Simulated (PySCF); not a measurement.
A molecule has these computed properties:

```
Quantity                                                                                                Value
-------------------------------------------------------------------------------------------------  ----------
orbital gap (M06-2X/def2-TZVPD, PySCF; gas phase, geometry B3LYP-D3(BJ)/def2-TZVP)                    7.15 eV
mean static polarisability (PBE/def2-TZVPD, PySCF; gas phase, geometry B3LYP-D3(BJ)/def2-TZVP)     46.1 bohr³
orbital gap (PBE/def2-TZVPD, PySCF; gas phase, geometry B3LYP-D3(BJ)/def2-TZVP)                       3.18 eV
highest occupied level (M06-2X/def2-TZVPD, PySCF; gas phase, geometry B3LYP-D3(BJ)/def2-TZVP)       -15.45 eV
highest occupied level (PBE/def2-TZVPD, PySCF; gas phase, geometry B3LYP-D3(BJ)/def2-TZVP)          -13.37 eV
mean static polarisability (M06-2X/def2-TZVPD, PySCF; gas phase, geometry B3LYP-D3(BJ)/def2-TZVP)  45.8 bohr³
```

Task: To which candidate do these values belong?
A) SZn (SMILES [S]=[Zn])
B) C2H4I+ (SMILES C[CH+]I)
C) CHS2+ (SMILES S=C=[SH+])
D) CH3NO (SMILES NC=O)

Result: C, CHS2+ (SMILES S=C=[SH+]). The others differ: CH3NO (SMILES NC=O) has highest occupied level -6.04 eV (PBE/def2-TZVPD, PySCF) and orbital gap 5.26 eV (PBE/def2-TZVPD, PySCF); C2H4I+ (SMILES C[CH+]I) has orbital gap 2.13 eV (PBE/def2-TZVPD, PySCF; gas phase, geometry B3LYP-D3(BJ)/def2-SVP) and mean static polarisability 55.5 bohr³ (PBE/def2-TZVPD, PySCF; gas phase, geometry B3LYP-D3(BJ)/def2-SVP); SZn (SMILES [S]=[Zn]) has orbital gap 0.54 eV (PBE/def2-TZVPD, PySCF; gas phase, geometry PBE0-D3(BJ)/def2-TZVP) and highest occupied level -5.52 eV (PBE/def2-TZVPD, PySCF; gas phase, geometry PBE0-D3(BJ)/def2-TZVP).
